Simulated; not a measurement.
One change: `C/C=C/C(F)F` becomes `F/C=C/C(F)F`.

PBE0-D4/def2-TZVP geometries, multiplicity 1. Each molecule was computed in one conformer, which needn't be the lowest.

```tsv
property	`C/C=C/C(F)F`
HOMO energy (PBE0/def2-TZVPP) / eV	-7.84
LUMO energy (PBE0/def2-TZVPP) / eV	-0.17
LUMO energy (ωB97M-V/def2-TZVPP) / eV	1.96
HOMO–LUMO gap (B3LYP/def2-TZVPP) / eV	7.21
ideal-gas entropy at 298 K and 1 bar (rigid rotor, harmonic PBE0-D4/def2-TZVP) / J/(mol·K)	336
LUMO energy (PBE/def2-TZVPP) / eV	-1.20
```

What does the change do to each property? (Best estimate.)

Computed: 
```json
{"property": "HOMO energy (PBE0/def2-TZVPP) / eV", "`F/C=C/C(F)F`": "-8.21", "shift": "-0.37"}
{"property": "LUMO energy (PBE0/def2-TZVPP) / eV", "`F/C=C/C(F)F`": "-0.38", "shift": "-0.21"}
{"property": "LUMO energy (ωB97M-V/def2-TZVPP) / eV", "`F/C=C/C(F)F`": "1.80", "shift": "-0.16"}
{"property": "HOMO–LUMO gap (B3LYP/def2-TZVPP) / eV", "`F/C=C/C(F)F`": "7.34", "shift": "0.13"}
{"property": "ideal-gas entropy at 298 K and 1 bar (rigid rotor, harmonic PBE0-D4/def2-TZVP) / J/(mol·K)", "`F/C=C/C(F)F`": "323", "shift": "-13"}
{"property": "LUMO energy (PBE/def2-TZVPP) / eV", "`F/C=C/C(F)F`": "-1.40", "shift": "-0.20"}
```

With PBE0 the HOMO falls by 0.37 eV and the LUMO falls by 0.21 eV, so the gap widens by about 0.16 eV. PBE moves the HOMO by -0.24 eV and ωB97M-V by -0.39 eV. The zero-point energy changes by -93.0 kJ/mol with -9 modes.

B3LYP here is the variant with VWN-RPA as its local correlation; programs differ in this.

Positive LUMOs are unbound, so they and the gaps depend on the basis.

Wall times of runs on species here (9 to 12 atoms): PBE0-D4/def2-TZVPP single point (2 runs), 1.6 to 3 s each; B97M-V/def2-TZVPP single point (2 runs), 5.5 to 10 s each; wB97M-V/def2-TZVPP single point (2 runs), 6.5 to 12 s each; PBE0-D4/def2-TZVP relaxation (2 runs), 17 to 30 s each; PBE0-D4/def2-TZVP vibrational analysis (2 runs), 81 s to 2.9 min each. They ran on 4 threads of Arm Neoverse V1 or Arm Neoverse V2. The hosts were shared, and the program was a development build.
